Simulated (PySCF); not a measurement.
Species: C4H9NO.
Z-matrix (Å and degrees, PBE0-D3(BJ)/def2-SVP geometry), rows numbered from 1:
```
C 
C   1  1.5305
C   2  1.5200  1  111.84
C   2  1.5274  1  108.87  3   121.94
N   4  1.3600  2  114.90  1    84.59
O   4  1.2138  2  122.69  1   -93.20
H   1  1.1010  2  110.20  3   -60.17
H   1  1.1007  2  110.72  3    59.30
H   1  1.1008  2  111.83  3   179.93
H   2  1.1052  1  108.35  3  -120.57
H   3  1.1004  2  110.81  1   -56.22
H   3  1.0998  2  111.52  1  -177.02
H   3  1.0994  2  109.78  1    64.20
H   5  1.0114  4  118.49  2  -176.62
H   5  1.0088  4  122.32  2     3.92
```

The calculation used TDDFT B3LYP/def2-SVPD, vertical, gas phase, core orbitals frozen in the response (PySCF).

Broadening: Gaussians 0.3 eV wide at half height, area fixed by f = 4.319×10⁻⁹ ∫ε dν̃. The width is an assumption, not a result. The curve ends short of the highest state used, and states not computed would add to its high-energy end.

```json
{"λ (nm)": "161.8", "ε (L mol⁻¹ cm⁻¹)": "14203"}
{"λ (nm)": "164.0", "ε (L mol⁻¹ cm⁻¹)": "11743"}
{"λ (nm)": "166.3", "ε (L mol⁻¹ cm⁻¹)": "6318"}
{"λ (nm)": "168.5", "ε (L mol⁻¹ cm⁻¹)": "2873"}
{"λ (nm)": "170.8", "ε (L mol⁻¹ cm⁻¹)": "1715"}
{"λ (nm)": "173.0", "ε (L mol⁻¹ cm⁻¹)": "1633"}
{"λ (nm)": "175.3", "ε (L mol⁻¹ cm⁻¹)": "1334"}
{"λ (nm)": "177.6", "ε (L mol⁻¹ cm⁻¹)": "869"}
{"λ (nm)": "179.8", "ε (L mol⁻¹ cm⁻¹)": "763"}
{"λ (nm)": "182.1", "ε (L mol⁻¹ cm⁻¹)": "892"}
{"λ (nm)": "184.3", "ε (L mol⁻¹ cm⁻¹)": "847"}
{"λ (nm)": "186.6", "ε (L mol⁻¹ cm⁻¹)": "603"}
{"λ (nm)": "188.8", "ε (L mol⁻¹ cm⁻¹)": "492"}
{"λ (nm)": "191.1", "ε (L mol⁻¹ cm⁻¹)": "715"}
{"λ (nm)": "193.3", "ε (L mol⁻¹ cm⁻¹)": "1110"}
{"λ (nm)": "195.6", "ε (L mol⁻¹ cm⁻¹)": "1333"}
{"λ (nm)": "197.8", "ε (L mol⁻¹ cm⁻¹)": "1165"}
{"λ (nm)": "200.1", "ε (L mol⁻¹ cm⁻¹)": "741"}
{"λ (nm)": "202.3", "ε (L mol⁻¹ cm⁻¹)": "363"}
{"λ (nm)": "204.6", "ε (L mol⁻¹ cm⁻¹)": "131"}
{"λ (nm)": "206.8", "ε (L mol⁻¹ cm⁻¹)": "40"}
{"λ (nm)": "209.1", "ε (L mol⁻¹ cm⁻¹)": "12"}
{"λ (nm)": "211.3", "ε (L mol⁻¹ cm⁻¹)": "11"}
{"λ (nm)": "213.6", "ε (L mol⁻¹ cm⁻¹)": "24"}
{"λ (nm)": "215.8", "ε (L mol⁻¹ cm⁻¹)": "45"}
{"λ (nm)": "218.1", "ε (L mol⁻¹ cm⁻¹)": "69"}
{"λ (nm)": "220.4", "ε (L mol⁻¹ cm⁻¹)": "83"}
{"λ (nm)": "222.6", "ε (L mol⁻¹ cm⁻¹)": "82"}
{"λ (nm)": "224.9", "ε (L mol⁻¹ cm⁻¹)": "66"}
{"λ (nm)": "227.1", "ε (L mol⁻¹ cm⁻¹)": "45"}
{"λ (nm)": "229.4", "ε (L mol⁻¹ cm⁻¹)": "25"}
{"λ (nm)": "231.6", "ε (L mol⁻¹ cm⁻¹)": "12"}
{"λ (nm)": "233.9", "ε (L mol⁻¹ cm⁻¹)": "5"}
{"λ (nm)": "236.1", "ε (L mol⁻¹ cm⁻¹)": "2"}
{"λ (nm)": "238.4", "ε (L mol⁻¹ cm⁻¹)": "1"}
{"λ (nm)": "240.6", "ε (L mol⁻¹ cm⁻¹)": "0"}
```

**Question.** Where are the band maxima, and which computed states make them?

**Answer.** 221 nm (5.60 eV), ε about 84, made up of S1 (100%); 196 nm (6.34 eV), ε about 1300, made up of S2 (100%); 183 nm (6.78 eV), ε about 910, made up of S3 (97%); 162 nm (7.65 eV), ε about 14000, made up of S7 (80%) (ε in L mol⁻¹ cm⁻¹; maxima over ε = 5, shares over 10%). The states used: S1 5.60 eV (f 0.0009); S2 6.33 eV (f 0.015); S3 6.77 eV (f 0.0098); S4 7.15 eV (f 0.017); S5 7.48 eV (f 0.027); S6 7.60 eV (f 0.012); S7 7.66 eV (f 0.126); S8 7.81 eV (f 0.024); S9 8.08 eV (f 0.027); S10 8.26 eV (f 0.0049).

**Question.** On this curve, what absorbance would a 10⁻³ mol/L sample give at 193 nm over a 1 cm path?

**Answer.** 193 nm is 6.424 eV, where ε is about 1100 L mol⁻¹ cm⁻¹, so A = ε c l ≈ 1.1 (Beer–Lambert, with the gas-phase spectrum and the assumed width).

**Question.** What would ε be at 7.65 eV, the highest of these maxima, with half the width (0.15 eV)?

**Answer.** About 24300 L mol⁻¹ cm⁻¹ against 14200, a factor of about 1.7; a lone state at its own centre would give exactly 2.

**Question.** Coming from long wavelengths, where does ε first pass 100 L mol⁻¹ cm⁻¹?

**Answer.** At about 205 nm (6.05 eV), 0.44 eV above S1.

All these states lie below the vertical ionisation energy of 9.54 eV (ΔSCF).

Hardware: an Arm Neoverse V2 with one thread (shared host). Cost: 78 s (grids of density and orbitals included), 0.88 GiB resident at most.

One conformer stands for the species.
